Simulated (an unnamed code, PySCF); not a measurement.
System: C3H8F2Si, charge 0, multiplicity 1. 
Geometry from a B3LYP-D3(BJ)/def2-TZVP (unnamed code) optimisation:
```xyz
14

C      2.3279    -0.2581     0.7937
C      0.8358    -0.5585     0.9227
C     -0.0115     0.1035    -0.1439
F      0.4380    -0.2974    -1.3962
F      0.1928     1.4774    -0.0998
Si    -1.9084    -0.2166    -0.0645
H      2.7148    -0.6050    -0.1639
H      2.8811    -0.7613     1.5872
H      2.5190     0.8117     0.8710
H      0.4594    -0.2254     1.8934
H      0.6541    -1.6348     0.8639
H     -2.5514     0.5082    -1.1784
H     -2.1407    -1.6730    -0.1806
H     -2.4093     0.2709     1.2393
```


Quantity: enthalpy of formation at 298 K (from the atomisation energy, B3LYP-D3(BJ)/def2-TZVP harmonic zero-point and thermal terms from PySCF, and the atoms' enthalpies of formation in the G2/97 table, which holds older values for B and Si; no spin-orbit terms, and no core term in the frozen-core levels), in kJ/mol. Cores are frozen in the correlated levels unless marked. Open shells are spin-unrestricted. Spin-orbit coupling is left out. Non-relativistic unless marked X2C. The coupled-cluster limit lacks core correlation, which all-electron functionals hold. CBS(X,Y): correlation extrapolated as X^-3; Hartree-Fock from the larger set.

```csv
level,program,enthalpy of formation at 298 K (kJ/mol)
HF/6-31G,unnamed code,1228.4
```

Question: Estimate the value at CCSD(T)/CBS(cc-pV(T+d)Z,cc-pV(Q+d)Z) as computed with the unnamed code.

Answer: -460.7 kJ/mol
